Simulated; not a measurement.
in.yaml

```yaml
crystal:
  periodic: [false, false, false]
  atoms:
    - {symbol: O, position_ang: [0.000000, 0.000000, -0.115767]}
    - {symbol: Be, position_ang: [0.000000, 0.000000, -1.497467]}
    - {symbol: H, position_ang: [0.000000, 0.000000, 1.613233]}
basis:
  gaussian: {orbitals: def2-SVP}
magnetization: {spin_polarized: false, initial_magnetization: 1}
correlation: {method: sc_nevpt2, electrons: valence, active_space: {window: {electrons: 1, orbitals: 7}, states: [{multiplicity: 2, weights: [1, 0.5, 1, 1]}], root: 2}}
accuracy: high
output: {forces: true}
```

```sh
$ dft run in.yaml --threads 1 --pin off --events-out ev --progress --plain --max-ram 2393MiB
```

Log:

```
555 factors; integrals over basis functions are off by at most 6.8e-9 eV
mean field evaluation 1: about -2438.8149 eV, gradient 4.4e1 eV
mean field evaluation 2: about -2438.8175 eV, gradient 4.4e1 eV
mean field evaluation 4: about -2443.6839 eV, gradient 2.0e0 eV
mean field evaluation 8: about -2443.9165 eV, gradient 4.7e-1 eV
mean field evaluation 16: about -2443.9265 eV, gradient 3.3e-7 eV
mean field evaluation 32: about -2440.8834 eV, gradient 8.1e-1 eV
mean field -2443.92651478 eV, -89.8126428653 hartree, gradient 2.3e-8 eV, S^2 0.750000; 3 other end points of the search recorded, 0 dependent functions left out
reference -2443.92651478 eV, -89.8126428653 hartree; 7, 6 occupied and 21, 22 virtual orbitals, 555 factors
state -2443.80193705 eV, -89.8080647180 hartree
state -2441.59870219 eV, -89.7270973305 hartree
state -2439.16291627 eV, -89.6375838488 hartree
state -2439.16291627 eV, -89.6375838488 hartree
state -2443.80193705 eV, -89.8080647180 hartree; corrected -2450.39117360 eV, -90.0502146950 hartree
state -2441.59870219 eV, -89.7270973305 hartree; corrected -2449.35358228 eV, -90.0120839173 hartree
state -2439.16291627 eV, -89.6375838488 hartree; corrected -2445.52149611 eV, -89.8712573481 hartree
state -2439.16291627 eV, -89.6375838488 hartree; corrected -2445.52149611 eV, -89.8712573481 hartree
WARN: 3 active orbitals are nearly empty or full. The corrections depend on them more than the energy does, and are more stable in an active space without them
the calculation of the forces begins
Error: an active orbital is full or empty, and SC-NEVPT2 has no forces then: leave it out of the active space
```

The run gave no result to rely on (stopped by an error).

Ran on 1 thread of Arm Neoverse V1, shared host: 0.66 s wall, 0.18 GiB peak host memory.
